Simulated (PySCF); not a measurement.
NMR data sheet: ethyl vinyl ether

* Formula: C4H8O
* SMILES: C=COCC
* InChI: InChI=1S/C4H8O/c1-3-5-4-2/h3H,1,4H2,2H3
* Point group of the computed structure: Cs
* Degrees of unsaturation: 1
* Carbon signals: 4
* Proton signals: 5

Mapped SMILES: `[CH2:1]=[CH:2][O:3][CH2:4][CH3:5]`. Each H is labelled by its parent atom. Ha(C1) is cis to O3; Hb(C1) is trans to O3.

[PySCF 2.14.0 with density-fitted response routines: shielding tensors at B97-2/pcSseg-2 (GIAO); PBE0-D3(BJ)/def2-TZVP structure; no relativistic terms; one conformer; isolated molecule; rapidly exchanging positions averaged]

Scale: $^{1}$H (31.64 ppm), $^{13}$C (185.38 ppm) vs TMS; $^{17}$O (327.66 ppm) vs H2O (reference shieldings calculated alike).

| carbon | δC, type | δH (multiplicity) | HMBC from (2–3 bonds) | span of the C tensor (ppm) |
| --- | --- | --- | --- | --- |
| C1 | 86.6, CH2 | Hb(C1) 4.06 (m); Ha(C1) 4.09 (m) | H(C2) | 164 |
| C2 | 161.6, CH | 6.92 (m) | Ha(C1), Hb(C1), H(C4) | 190 |
| C4 | 66.3, CH2 | 3.64 (q) | H(C2), H(C5) | 60 |
| C5 | 16.9, CH3 | 1.30 (t) | H(C4) | 29 |

Other nuclei:
```
atoms   nucleus   environment  δ (ppm)  σ (ppm)
   O3  $^{17}$O  ether oxygen    143.0    184.6
```

- Carbon types of the structure: 1 × CH, 2 × CH2, 1 × CH3, which accounts for all hydrogens.
- δC 161.6: alkene carbon bearing oxygen; an sp2 carbon further deshielded by the attached heteroatom.
- δC 86.6: β carbon of an enol-ether or enamine type C=C; the O or N lone pair pushes π density onto this β carbon and shields it.
- δC 66.3: sp3 CH2 bonded to O; deshielded by the electronegative neighbour.
- δC 16.9: methyl carbon; a saturated carbon with 1 carbon neighbour and no heteroatom attached.
- δH 6.92: hydrogen on an alkene carbon bearing oxygen; olefinic region.

Shifts are as computed. Against solution values, carbons near 30 ppm lie about +3 ppm off and those near 130 ppm about +7 ppm. Of 1309 compounds with measured shifts, 239 miss one by over three times the rms of a fit or turn the order of signals round; such compounds aren't used in these exercises. Experimental scales use liquid or dissolved standards, which lie at an offset from isolated H2O (liquid H2O: subtract about 36 ppm). No couplings were computed; multiplicities are counted from neighbouring protons, with m where these are inequivalent, close in shift, in a saturated or five-membered ring or joined by F or P, and br s for small geminal =CH2 splittings.

Timing: the B97-2/pcSseg-2 NMR shielding run behind this (13 atoms in its input) took 75 s of wall time on 2 threads of Intel Xeon at 2.5 GHz, with a peak memory of 2 GiB. The host was shared with other jobs, which can slow a run.
